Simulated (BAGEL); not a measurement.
# SiH2 (SMILES [SiH2]): levels of theory compared

We compute a comparison of 4 runs (B3LYP/6-31G*, B3LYP/aug-cc-pVTZ, PBE0/aug-cc-pVTZ, RI-MP2/aug-cc-pVTZ) of SiH2. 

The calculation is run with BAGEL 1.2.2.

5 further runs of the same task are left out: 5 set aside as unsound or not needed.

## (1) The structure to begin with

The species is SiH2 (3 atoms), meant as a singlet with charge 0. SMILES: `[SiH2]`. The coordinates come from a PBE0-D4/def2-TZVP relaxation.

Bond lengths: Si1–H2 1.525 Å, Si1–H3 1.525 Å. Angles: H2–Si1–H3 91.2°.

## (2) The energy at B3LYP/6-31G(d) (density fitting with qzvpp-jkfit, spherical functions) (run 1)

File job.json:

```json
{ "bagel" : [

{
  "title" : "molecule",
  "basis" : "6-31gs.json",
  "df_basis" : "qzvpp-jkfit",
  "angstrom" : true,
  "geometry" : [
    { "atom" : "Si", "xyz" : [   -0.491200,    0.468600,   -0.213600 ] },
    { "atom" : "H", "xyz" : [    0.840300,    0.578600,    0.522500 ] },
    { "atom" : "H", "xyz" : [   -0.349100,   -1.047200,   -0.308900 ] }
  ]
},
{
  "title" : "ks",
  "xc_func" : "b3lyp"
},
{
  "title" : "print",
  "file" : "orbitals.molden",
  "orbitals" : true
}

]}
```

The basis set 6-31G* is read from a file made from the Basis Set Exchange's data (not shown).

Started as:

```sh
$ BAGEL_NUM_THREADS=1 BAGEL job.json > job.out
```

Log:

```text
* using 1 threads per process

  ===============================================================
  ===============================================================

  *** Geometry ***

  { "atom" : "Si", "xyz" : [     -0.928233,      0.885526,     -0.403646 ] },
  { "atom" : "H", "xyz" : [      1.587937,      1.093396,      0.987382 ] },
  { "atom" : "H", "xyz" : [     -0.659703,     -1.978921,     -0.583736 ] },

  Number of auxiliary basis functions:      164

  Since a DF basis is specified, we compute 2- and 3-index integrals:
    o Being stored without compression. Storage requirement is 0.001 GB

  Number of basis functions:       22
  Number of electrons      :       16

    * METHOD: MOLECULE                             0.02

  *** Kohn-Sham DFT ***

    * Removing 2890 points whose weight is below 1.00e-10
    * Grid points: 41828

  === Nuclear Repulsion ===
     9.9562460366

       - DIIS with orbital gradients will be used.

  === KS iteration (b3lyp / 6-31gs.json) ===
      0       -288.14323549          0.10589287           0.04
      1       -290.13307760          0.05779867           0.03
      2       -290.44176675          0.03787759           0.03
      3       -290.61049290          0.00370622           0.03
      4       -290.61134611          0.00067074           0.03
      5       -290.61137267          0.00001800           0.03
      6       -290.61137270          0.00000141           0.04
      7       -290.61137270          0.00000061           0.03
      8       -290.61137270          0.00000005           0.04
      9       -290.61137270          0.00000001           0.04
     10       -290.61137270          0.00000000           0.04
    * SCF iteration converged.

    * Permanent dipole moment:
           (   -0.121621,     0.115984,    -0.052899) a.u.

    * METHOD: KS                                   0.45

    * METHOD: PRINT                                0.00

  ===============================================================
```

Run time: 0.6 s. Hardware: 1 thread of Arm Neoverse V1, shared host.

## (3) The energy at B3LYP/aug-cc-pVTZ (density fitting with qzvpp-jkfit) (run 2)

File calc.json:

```json
{ "bagel" : [

{
  "title" : "molecule",
  "basis" : "aug-cc-pvtz.json",
  "df_basis" : "qzvpp-jkfit",
  "angstrom" : true,
  "geometry" : [
    { "atom" : "Si", "xyz" : [      -0.491200,       0.468600,      -0.213600 ] },
    { "atom" : "H", "xyz" : [       0.840300,       0.578600,       0.522500 ] },
    { "atom" : "H", "xyz" : [      -0.349100,      -1.047200,      -0.308900 ] }
  ]
},

{
  "title" : "ks",
  "xc_func" : "b3lyp"
},

{
  "title" : "print",
  "file" : "orbitals.molden",
  "orbitals" : true
}

]}
```

The basis set aug-cc-pVTZ is read from a file made from the Basis Set Exchange's data (not shown).

Started as:

```sh
$ BAGEL_NUM_THREADS=1 BAGEL calc.json > calc.out
```

Log:

```text
* using 1 threads per process

  ===============================================================
  ===============================================================

  *** Geometry ***

  { "atom" : "Si", "xyz" : [     -0.928233,      0.885526,     -0.403646 ] },
  { "atom" : "H", "xyz" : [      1.587937,      1.093396,      0.987382 ] },
  { "atom" : "H", "xyz" : [     -0.659703,     -1.978921,     -0.583736 ] },

  Number of auxiliary basis functions:      164

  Since a DF basis is specified, we compute 2- and 3-index integrals:
    o Being stored without compression. Storage requirement is 0.012 GB

  Number of basis functions:       96
  Number of electrons      :       16

    * METHOD: MOLECULE                             0.04

  *** Kohn-Sham DFT ***

    * Removing 2890 points whose weight is below 1.00e-10
    * Grid points: 41828

  === Nuclear Repulsion ===
     9.9562460366

       - DIIS with orbital gradients will be used.

  === KS iteration (b3lyp / aug-cc-pvtz.json) ===
      0       -273.90871707          0.07571911           0.10
      1       -274.18205854          0.33827062           0.09
      2       -284.17052577          0.07538573           0.09
[... 10 lines of this table left out ...]
     13       -290.64478503          0.00000001           0.08
    * SCF iteration converged.

    * Permanent dipole moment:
           (   -0.022367,     0.021300,    -0.009729) a.u.

    * METHOD: KS                                   1.40

    * METHOD: PRINT                                0.02

  ===============================================================
```

It took 1.6 s on 1 thread of Arm Neoverse V1, shared host; peak memory 0.2 GiB.

Run 3 isn't shown in full; the table further down has it.

## (4) The energy at RI-MP2/aug-cc-pVTZ (density fitting with qzvpp-jkfit) (run 4)

File input.json:

```json
{ "bagel" : [

{
  "title" : "molecule",
  "basis" : "aug-cc-pvtz.json",
  "df_basis" : "qzvpp-jkfit",
  "angstrom" : true,
  "geometry" : [
    { "atom" : "Si", "xyz" : [      -0.491200,       0.468600,      -0.213600 ] },
    { "atom" : "H", "xyz" : [       0.840300,       0.578600,       0.522500 ] },
    { "atom" : "H", "xyz" : [      -0.349100,      -1.047200,      -0.308900 ] }
  ]
},

{
  "title" : "hf"
},

{
  "title" : "mp2",
  "ncore" : 5
}

]}
```

The basis set aug-cc-pVTZ is read from a file made from the Basis Set Exchange's data (not shown).

Started as:

```sh
$ BAGEL_NUM_THREADS=1 BAGEL input.json > input.out
```

Log:

```text
* using 1 threads per process

  ===============================================================
  ===============================================================

  *** Geometry ***

  { "atom" : "Si", "xyz" : [     -0.928233,      0.885526,     -0.403646 ] },
  { "atom" : "H", "xyz" : [      1.587937,      1.093396,      0.987382 ] },
  { "atom" : "H", "xyz" : [     -0.659703,     -1.978921,     -0.583736 ] },

  Number of auxiliary basis functions:      164

[... 21 lines left out ...]
    * SCF iteration converged.
[... 1 line left out ...]
    * Permanent dipole moment:
[... 2 lines left out ...]
    * METHOD: HF                                   0.13

  *** RHF ***

  === Nuclear Repulsion ===
     9.9562460366

      * DIIS with orbital gradients will be used.

  === RHF iteration (aug-cc-pvtz.json) ===
      0       -290.03047673          0.00000000           0.01
    * SCF iteration converged.

    * Permanent dipole moment:
           (   -0.066749,     0.063648,    -0.029030) a.u.

  === DF-MP2 calculation ===

    * freezing 5 orbitals
    * 3-index integral transformation done
    * assembly done

      MP2 correlation energy:   -0.1105370261      0.00

      MP2 total energy:       -290.1410137602

    * METHOD: MP2                                  0.02

  ===============================================================
```

Run time: 0.32 s. Hardware: 1 thread of Arm Neoverse V1, shared host.

## (5) The series

```csv
run,level,frozen core orbitals,energy (Eh),dipole moment (D),HOMO energy (eV),LUMO energy (eV),wall time
1,"B3LYP/6-31G* (density fitting with qzvpp-jkfit, spherical functions)",–,-290.611373,0.45,-6.59,-3.24,0.6 s
2,B3LYP/aug-cc-pVTZ (density fitting with qzvpp-jkfit),–,-290.644785,0.08,-6.72,-3.34,1.6 s
3,PBE0/aug-cc-pVTZ (density fitting with qzvpp-jkfit),–,-290.490061,0.19,-6.89,-3.14,1.5 s
4,RI-MP2/aug-cc-pVTZ (density fitting with qzvpp-jkfit),5,-290.141014,–,–,–,0.32 s
```

## (6) Summary of results

| quantity | value |
| --- | --- |
| run 4: total energy | -290.14101 Eh |
| run 4: correlation energy (5 core orbitals frozen) | -110.5 mEh |

What this shows: Over runs 1, 2, 3 the dipole moment (its size) runs from 0.08 D (B3LYP/aug-cc-pVTZ) to 0.45 D (B3LYP/6-31G*). Over runs 1, 2, 3 the HOMO–LUMO gap runs from 3.35 eV (B3LYP/6-31G*) to 3.75 eV (PBE0/aug-cc-pVTZ). The two ends differ in method and basis. Totals of different functionals can't be ranked against each other. All runs together took 4 s, the longest 1.6 s.
